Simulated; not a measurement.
Consider the isomerisation: `C=NC(N)(F)F` → `FC1(F)NCN1`.

Calculated with an electronic-structure code (gas phase, PBE0-D4/def2-TZVP geometries, no zero-point term in ΔE). CCSD(T)/CBS is the MP2 limit (def2-TZVPP, def2-QZVPP) plus CCSD(T) − MP2 in def2-TZVPP, frozen cores. Functionals use def2-TZVPP. One conformer a species, not always the lowest.

| level | ΔE (kJ/mol) |
| --- | --- |
| PBE-D4 | 30.6 |
| B2PLYP | 46.4 |
| r2SCAN | 38.6 |
| PBE0 | 22.4 |
| HF/def2-TZVPP | 48.2 |
| CCSD/def2-TZVPP | 40.1 |
| CCSD(T)/def2-TZVPP | 42.3 |
| HF/def2-QZVPP | 48.3 |

Problem. What does CCSD(T)/CBS give? (Estimate.)

Solution. Computed: +41.5 kJ/mol. The listed levels differ from it by -10.9, 4.9, -2.9, -19.1, 6.7, -1.4, 0.8, 6.8 kJ/mol.

Largest T1 diagnostic among the species: 0.012.

From PBE to PBE0 (25 % exact exchange), in def2-TZVPP and without D4, ΔE moves by −8.3 kJ/mol. In def2-TZVPP, CCSD(T) changes the Hartree–Fock value by −5.9 kJ/mol (the triples alone add +2.2 kJ/mol) and MP2 changes it by −10.9 kJ/mol.

CCSD(T)/CBS has its own doubt, a few kJ/mol and more with outer-core shells, so smaller differences from it don't rank the levels.

Wall times of runs on species here (10 atoms): PBE-D4/def2-TZVPP single point (2 runs), 2.1 to 2.3 s each; CCSD(T)/def2-TZVPP single point (2 runs), 3.1 to 3.5 min each. They ran on 4 threads of Arm Neoverse V1. The hosts were shared, and the program was a development build.
